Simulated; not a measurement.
# Si2 (disilicon): levels of theory compared

Wanted: a comparison of 6 runs (U-revPBE/3-21G, U-revPBE/6-31G, U-wB97X/6-31G, UB3LYP/6-31G, UBHLYP/3-21G, USVWN5/6-31G) of Si2 (disilicon). 

Program for the calculation: unnamed code.

65 further runs of the same task are left out: 32 that didn't finish, 33 set aside as unsound or not needed.

### Step 1. The structure to begin with

The species is Si2 (2 atoms), meant as a triplet with charge 0. SMILES: `[Si]=[Si]`. The Si2–Si1 distance was set to 3.261 Å, away from the relaxed value.

Bond lengths: Si1–Si2 3.261 Å.

### Step 2. A single-point energy at U-revPBE/3-21G (run 1)

File run.yaml:

```yaml
crystal:
  periodic: [false, false, false]
  atoms:
    - {symbol: Si, position_ang: [0.000000, 0.000000, -1.087090]}
    - {symbol: Si, position_ang: [0.000000, 0.000000, 2.174210]}
basis:
  gaussian: {orbitals: 3-21G.json}
magnetization: {spin_polarized: true, initial_magnetization: 2}
hamiltonian: {xc: {name: revPBE}}
accuracy: high
```

The basis set 3-21G is read from a file made from the Basis Set Exchange's data (not shown).

Run with:

```console
$ dft run run.yaml --threads 1 --pin off --max-ram 2610MiB --events-out events.jsonl --progress --plain --runs-dir runs
```

Output:

```text
Warning: RAYON_NUM_THREADS=1 ignored (pool sized by the plan → 1); use --threads N
Functional definition: revPBE
  name "revPBE"
  parameter kappa = 1.245
  parameter beta = 0.06672455060314922
  exchange = pbe_x(kappa = kappa, mu = beta*pi^2/3)
  correlation = pbe_c(beta = beta)
528 factors; integrals over basis functions are off by at most 3.9e-9 eV
mean field evaluation 1: about -15663.6166 eV, gradient 1.5e0 eV
mean field evaluation 2: about -15663.6443 eV, gradient 6.1e-1 eV
mean field evaluation 4: about -15663.6486 eV, gradient 7.5e-2 eV
mean field evaluation 8: about -15663.6487 eV, gradient 5.6e-4 eV
mean field evaluation 16: about -15663.6487 eV, gradient 6.3e-8 eV
mean field evaluation 32: about -15662.8873 eV, gradient 3.4e-3 eV
mean field evaluation 64: about -15663.0871 eV, gradient 4.2e-3 eV
mean field evaluation 96: about -15663.1159 eV, gradient 2.1e0 eV
mean field evaluation 128: about -15663.4055 eV, gradient 8.1e-1 eV
mean field evaluation 160: about -15661.4428 eV, gradient 1.1e0 eV
mean field evaluation 192: about -15663.2812 eV, gradient 1.4e-1 eV
mean field -15663.64867462 eV, -575.6284715899 hartree, gradient 6.0e-8 eV, S^2 2.000761; 23 other end points of the search recorded, 0 dependent functions left out
reference -15663.64867757 eV, -575.6284716982 hartree; 15, 13 occupied and 11, 13 virtual orbitals, 528 factors
Total energy: -15663.64867757 eV, -575.6284716982 hartree
```

Run time: 11 s. Hardware: 1 thread of Arm Neoverse V1, shared host; peak memory 0.11 GiB.

### Step 3. The energy at U-revPBE/6-31G (run 2)

File job.yaml:

```yaml
crystal:
  periodic: [false, false, false]
  atoms:
    - {symbol: Si, position_ang: [0.000000, 0.000000, -1.087090]}
    - {symbol: Si, position_ang: [0.000000, 0.000000, 2.174210]}
basis:
  gaussian:
    orbitals: 6-31G
magnetization:
  spin_polarized: true
  initial_magnetization: 2
hamiltonian:
  xc: {name: revPBE}
accuracy: high
```

Run with:

```console
$ dft run job.yaml --threads 1 --pin off --max-ram 2610MiB --events-out events.jsonl --progress --plain --runs-dir runs
```

Output:

```text
Warning: RAYON_NUM_THREADS=1 ignored (pool sized by the plan → 1); use --threads N
Functional definition: revPBE
  name "revPBE"
  parameter kappa = 1.245
  parameter beta = 0.06672455060314922
  exchange = pbe_x(kappa = kappa, mu = beta*pi^2/3)
  correlation = pbe_c(beta = beta)
499 factors; integrals over basis functions are off by at most 3.5e-9 eV
mean field evaluation 1: about -15745.4171 eV, gradient 2.1e0 eV
mean field evaluation 2: about -15745.4694 eV, gradient 9.8e-1 eV
mean field evaluation 4: about -15745.4788 eV, gradient 4.5e-2 eV
mean field evaluation 8: about -15745.4788 eV, gradient 1.0e-4 eV
mean field evaluation 16: about -15744.7809 eV, gradient 5.2e-1 eV
mean field evaluation 32: about -15744.7226 eV, gradient 7.5e-3 eV
mean field evaluation 64: about -15745.0927 eV, gradient 1.4e0 eV
mean field evaluation 96: about -15744.7926 eV, gradient 1.3e-2 eV
mean field evaluation 128: about -15744.7926 eV, gradient 1.2e-2 eV
mean field evaluation 160: about -15745.3998 eV, gradient 6.5e-1 eV
mean field evaluation 192: about -15744.6991 eV, gradient 1.7e-3 eV
mean field -15745.47880624 eV, -578.6356734603 hartree, gradient 4.6e-8 eV, S^2 2.000796; 23 other end points of the search recorded, 0 dependent functions left out
reference -15745.47880922 eV, -578.6356735700 hartree; 15, 13 occupied and 11, 13 virtual orbitals, 499 factors
Total energy: -15745.47880922 eV, -578.6356735700 hartree
```

It took 11 s on 1 thread of Arm Neoverse V1, shared host; peak memory 0.11 GiB.

Runs 3 to 5 aren't shown in full; the table further down has their settings and results.

### Step 4. A single-point energy at USVWN5/6-31G (run 6)

File molecule.yaml:

```yaml
basis:
  gaussian:
    orbitals: 6-31G
crystal:
  periodic: [false, false, false]
  atoms:
    - symbol: Si
      position_ang: [0.000000, 0.000000, -1.087090]
    - symbol: Si
      position_ang: [0.000000, 0.000000, 2.174210]
magnetization:
  spin_polarized: true
  initial_magnetization: 2
hamiltonian:
  xc: {name: SVWN5}
accuracy: high
```

Run with:

```console
$ dft run molecule.yaml --threads 1 --pin off --max-ram 2610MiB --events-out events.jsonl --progress --plain --runs-dir runs
```

Output:

```text
Warning: RAYON_NUM_THREADS=1 ignored (pool sized by the plan → 1); use --threads N
Functional definition: SVWN5
  name "SVWN5"
  exchange = slater_x
  correlation = vwn5_c
499 factors; integrals over basis functions are off by at most 3.5e-9 eV
mean field evaluation 1: about -15685.4719 eV, gradient 2.3e0 eV
mean field evaluation 2: about -15685.5299 eV, gradient 1.2e0 eV
mean field evaluation 4: about -15685.5450 eV, gradient 5.2e-2 eV
mean field evaluation 8: about -15685.5451 eV, gradient 7.5e-5 eV
mean field evaluation 16: about -15684.9749 eV, gradient 9.1e-1 eV
mean field evaluation 32: about -15684.7680 eV, gradient 6.7e-7 eV
mean field evaluation 64: about -15684.7748 eV, gradient 8.2e-2 eV
mean field evaluation 96: about -15684.7544 eV, gradient 1.0e-1 eV
mean field evaluation 128: about -15682.9746 eV, gradient 1.3e0 eV
mean field -15685.54506786 eV, -576.4331491995 hartree, gradient 2.3e-8 eV, S^2 2.000375; 20 other end points of the search recorded, 0 dependent functions left out
reference -15685.54506996 eV, -576.4331492766 hartree; 15, 13 occupied and 11, 13 virtual orbitals, 499 factors
Total energy: -15685.54506996 eV, -576.4331492766 hartree
```

Run time: 5.4 s. Hardware: 1 thread of Arm Neoverse V1, shared host; peak memory 0.099 GiB.

### Step 5. The series

```tsv
run	level	energy (Eh)	⟨S²⟩	wall time
1	U-revPBE/3-21G	-575.628472	2.001	11 s
2	U-revPBE/6-31G	-578.635674	2.001	11 s
3	U-wB97X/6-31G	-578.693207	2.164	22 s
4	UB3LYP/6-31G	-578.775244	2.001	11 s
5	UBHLYP/3-21G	-575.742623	2.001	4.8 s
6	USVWN5/6-31G	-576.433149	2.000	5.4 s
```

### Step 6. What came out

| quantity | value |
| --- | --- |
| run 6: total energy | -576.43315 Eh |
| run 6: ⟨S²⟩ | 2.000 |

In words: Totals of different functionals can't be ranked against each other. Spin contamination of the reference: run 3 ⟨S²⟩ = 2.16. All runs together took 66 s, the longest 22 s.
